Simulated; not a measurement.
Rock-salt SrTe was calculated with r²SCAN0 (PAW).

Numerical settings: plane-wave cutoff 600 eV, 8×8×8 k mesh, scalar-relativistic PAW data made under PBE.

Cell (relaxed at this level):

```cif
data_SrTe
_chemical_formula_sum 'Sr1 Te1'
_space_group_name_H-M_alt 'P 1'
_space_group_IT_number 1
_cell_length_a 4.73235
_cell_length_b 4.73235
_cell_length_c 4.73235
_cell_angle_alpha 60.000
_cell_angle_beta 60.000
_cell_angle_gamma 60.000
loop_
_space_group_symop_operation_xyz
  'x, y, z'
loop_
_atom_site_label
_atom_site_type_symbol
_atom_site_fract_x
_atom_site_fract_y
_atom_site_fract_z
_atom_site_occupancy
Sr1 Sr 0.00000 0.00000 0.00000 1
Te1 Te 0.50000 0.50000 0.50000 1
```

Q: Give the computed Poisson ratio, elastic constant C11, Voigt–Reuss–Hill bulk modulus, elastic constant C12 and elastic constant C44.

A: 
* **Poisson ratio**: 0.235
* **elastic constant C11**: 84.5 GPa
* **Voigt–Reuss–Hill bulk modulus**: 35.9 GPa
* **elastic constant C12**: 11.6 GPa
* **elastic constant C44**: 16.9 GPa

Elastic constants are with the ions relaxed.

Spin–orbit coupling is not included.
